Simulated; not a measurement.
## Interaction energy ladder

The pair of H₂O (SMILES O, atoms 1–3) and C₂H₄O (SMILES CC=O, atoms 4–10), both closed shells, in one local arrangement (a lower one may exist), relaxed at PBE0-D4/def2-TZVP:

```xyz
10
angstrom
O -0.5302 0.1377 -2.7438
H -0.0438 -0.0777 -3.5410
H -0.1965 -0.4700 -2.0662
C 0.1789 0.0928 1.8339
C 0.0291 -0.0096 0.3560
O 0.2914 -0.9978 -0.2839
H 0.8529 0.9217 2.0721
H 0.5575 -0.8365 2.2564
H -0.7897 0.3449 2.2772
H -0.3496 0.8945 -0.1609
```

Computed with an electronic-structure code (basis: def2-TZVPPD, with def2-QZVPPD for the basis limit); correlated methods freeze the cores. B3LYP uses VWN-RPA correlation. Extrapolation: Hartree–Fock as exp(−7.88 √X), correlation as X^−2.97. Interaction energies count from these two fragments, frozen as in the pair, with the counterpoise correction; negative means bound.

(1) What is the interaction energy by CCSD(T) at an estimated basis limit (MP2 extrapolated from triple and quadruple zeta, plus CCSD(T) − MP2 in triple zeta)? (An estimate is asked for; the value comes from the calculation.)

(2) Which atoms make the shortest contact between the fragments?

T1 diagnostic: at most 0.015.

## Answers

(1) Computed: -5.82 kcal/mol. Hartree–Fock alone gives -4.10 kcal/mol at the basis limit. It counts from the two fragments frozen as in the pair.

The same quantity by other methods in triple zeta, and each one's difference from that estimate:
```json
{"method": "PBE-D4", "E_int (kcal/mol)": "-5.94", "difference": "-0.12"}
{"method": "revPBE-D4", "E_int (kcal/mol)": "-5.10", "difference": "0.72"}
{"method": "BLYP-D4", "E_int (kcal/mol)": "-5.48", "difference": "0.34"}
{"method": "r2SCAN-D4", "E_int (kcal/mol)": "-6.16", "difference": "-0.34"}
{"method": "B97M-V", "E_int (kcal/mol)": "-5.73", "difference": "0.09"}
{"method": "PBE0-D4", "E_int (kcal/mol)": "-6.04", "difference": "-0.21"}
{"method": "B3LYP-D4", "E_int (kcal/mol)": "-5.89", "difference": "-0.07"}
{"method": "HSE06-D4", "E_int (kcal/mol)": "-6.00", "difference": "-0.18"}
{"method": "wB97X-V", "E_int (kcal/mol)": "-5.91", "difference": "-0.09"}
{"method": "wB97M-V", "E_int (kcal/mol)": "-5.87", "difference": "-0.05"}
{"method": "B2PLYP", "E_int (kcal/mol)": "-5.20", "difference": "0.62"}
{"method": "HF", "E_int (kcal/mol)": "-4.11", "difference": "1.71"}
{"method": "MP2", "E_int (kcal/mol)": "-5.29", "difference": "0.53"}
{"method": "CCSD", "E_int (kcal/mol)": "-5.07", "difference": "0.75"}
{"method": "CCSD(T)", "E_int (kcal/mol)": "-5.33", "difference": "0.49"}
```
Differences are method less estimate.

(2) H3 and O6, 1.92 Å apart.

Basis-set superposition shift (counterpoise-corrected less uncorrected): CCSD(T) 0.55; MP2 0.55; HF 0.03; PBE0-D4 0.04; wB97M-V 0.04 kcal/mol.

For scale, one of the runs: CCSD(T)/def2-TZVPPD, 256 basis functions, launched by `dft run in.yaml --threads 4 --pin off --events-out ev --progress --plain --max-ram 9574MiB`. Hardware: 4 CPU threads of an Intel Xeon 6975P-C, shared host. Wall time 35 s; peak host memory 6.6 GiB.
